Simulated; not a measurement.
```yaml
crystal:
  periodic: [false, false, false]
  atoms:
    - {symbol: C, position_ang: [-1.458979, 0.672017, -1.068038]}
    - {symbol: C, position_ang: [-0.515542, -0.306632, -0.452883]}
    - {symbol: C, position_ang: [0.485713, -0.026704, 0.383200]}
    - {symbol: C, position_ang: [1.401161, -1.039459, 0.971448]}
    - {symbol: O, position_ang: [0.807649, 1.224293, 0.813050]}
    - {symbol: H, position_ang: [-1.409795, 0.642132, -2.161108]}
    - {symbol: H, position_ang: [-2.495750, 0.457694, -0.789869]}
    - {symbol: H, position_ang: [-1.267674, 1.709961, -0.777159]}
    - {symbol: H, position_ang: [-0.655177, -1.350568, -0.708659]}
    - {symbol: H, position_ang: [1.145248, -2.040654, 0.628004]}
    - {symbol: H, position_ang: [1.346153, -1.012792, 2.063383]}
    - {symbol: H, position_ang: [2.436616, -0.822051, 0.694646]}
    - {symbol: H, position_ang: [0.200777, 1.858161, 0.418784]}
basis:
  gaussian: {orbitals: def2-mTZVP}
total_charge: 1
magnetization: {spin_polarized: true, initial_magnetization: 7}
hamiltonian: {xc: {name: SVWN5}}
output: {forces: true}
```

```sh
$ dft run in.yaml --threads 4 --pin off --events-out ev --progress --plain --max-ram 10444MiB
```

Shortened log:

```
Functional definition: SVWN5
1240 factors; their error is unknown
mean field evaluation 1: about -6203.4653 eV, gradient 7.7e1 eV
mean field evaluation 2: about -6088.8253 eV, gradient 1.5e2 eV
mean field evaluation 4: about -6209.0717 eV, gradient 7.1e1 eV
mean field evaluation 8: about -6226.7437 eV, gradient 3.7e1 eV
mean field evaluation 16: about -6236.4523 eV, gradient 6.2e-2 eV
mean field evaluation 32: about -6236.3948 eV, gradient 3.2e-4 eV
mean field -6236.39477326 eV, -229.1832807371 hartree, gradient 2.0e-5 eV, S^2 15.753977; 10 other end points of the search recorded, 0 dependent functions left out
reference -6236.39481345 eV, -229.1832822142 hartree; 23, 16 occupied and 101, 108 virtual orbitals, 1240 factors
Total energy: -6236.39481345 eV, -229.1832822142 hartree
Atom 0 at    -1.458979     0.672017    -1.068038 Å, force    -0.482898    -7.357406    -1.358631 eV/Å
Atom 1 at    -0.515542    -0.306632    -0.452883 Å, force    -4.726267     5.421582    -3.016664 eV/Å
Atom 2 at     0.485713    -0.026704     0.383200 Å, force     5.091062    -0.126491     4.039692 eV/Å
Atom 3 at     1.401161    -1.039459     0.971448 Å, force    -1.491295    -1.248475    -1.371640 eV/Å
Atom 4 at     0.807649     1.224293     0.813050 Å, force     5.543133    -0.937865     4.272991 eV/Å
Atom 5 at    -1.409795     0.642132    -2.161108 Å, force     0.659718     0.326727    -1.615866 eV/Å
Atom 6 at    -2.495750     0.457694    -0.789869 Å, force    -1.425541    -0.031922     1.033444 eV/Å
Atom 7 at    -1.267674     1.709961    -0.777159 Å, force     1.464505     4.472575     1.757544 eV/Å
Atom 8 at    -0.655177    -1.350568    -0.708659 Å, force    -1.286068    -6.024931    -1.860428 eV/Å
Atom 9 at     1.145248    -2.040654     0.628004 Å, force    -0.357839    -1.581823    -0.499847 eV/Å
Atom 10 at     1.346153    -1.012792     2.063383 Å, force    -0.242383     0.353168     1.813888 eV/Å
Atom 11 at     2.436616    -0.822051     0.694646 Å, force     1.638154     0.687105    -0.550439 eV/Å
Atom 12 at     0.200777     1.858161     0.418784 Å, force    -4.384283     6.047756    -2.644044 eV/Å
Dipole moment:     0.107546    -0.325075     0.041848 e Å
```

(1) Something in this input is off. What?

## Answers

(1) The spin is set far too high for this molecule. Self-consistency was reached. The result belongs to that input, not to the molecule as meant.
